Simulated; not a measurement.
Input (B3LYP-D3(BJ)/def2-TZVP):

Input:
```yaml
crystal:
  periodic: [false, false, false]
  atoms:
    - {symbol: O, position_ang: [-1.29570639, 0.00407516, -0.00838083]}
    - {symbol: C, position_ang: [-0.16485305, -0.02617780, 0.00466406]}
    - {symbol: S, position_ang: [1.43525347, -0.07433733, 0.02409031]}
basis:
  gaussian:
    orbitals: def2-TZVP
hamiltonian:
  xc: b3lyp
  dispersion: d3bj
total_charge: 1
magnetization: {spin_polarized: true, initial_magnetization: 1}
relax: {f_tol: 0.002, max_steps: 150}
```

End of the output:

```
the calculation of the forces begins
reference -13910.68241714 eV, -511.2081498308 hartree; 15, 14 occupied and 84, 85 virtual orbitals, 602 factors
relax step   5: F+E_penalty+E_count = -13910.76572121 eV  Δ(F+E_penalty+E_count) = -3.927e-6 eV  max|allowed force component| = 6.283e-5 eV/Å  Δτ_max = 0.0008 Å  (80 SCF iters, accepted)
integrals: 0.02 GiB planned
602 factors; their error is unknown
mean field: 0.30 GiB planned
mean field evaluation 160: about -13910.6822 eV, gradient 7.6e-4 eV
mean field -13910.68224504 eV, -511.2081435062 hartree, gradient 4.1e-11 eV, S^2 0.758352; 2 other end points of the search recorded, 0 dependent functions left out
the calculation of the forces begins
reference -13910.68241714 eV, -511.2081498308 hartree; 15, 14 occupied and 84, 85 virtual orbitals, 602 factors
Total energy: -13910.76589331 eV, -511.2112175233 hartree
Atom 0 at    -1.303938     0.005174    -0.008635 Å, force     0.000016     0.000037    -0.000007 eV/Å
Atom 1 at    -0.175160    -0.027336     0.004804 Å, force    -0.000002    -0.000064     0.000012 eV/Å
Atom 2 at     1.453792    -0.074279     0.024204 Å, force    -0.000013     0.000027    -0.000005 eV/Å
Dipole moment:     0.332232    -0.009569     0.003956 e Å
```
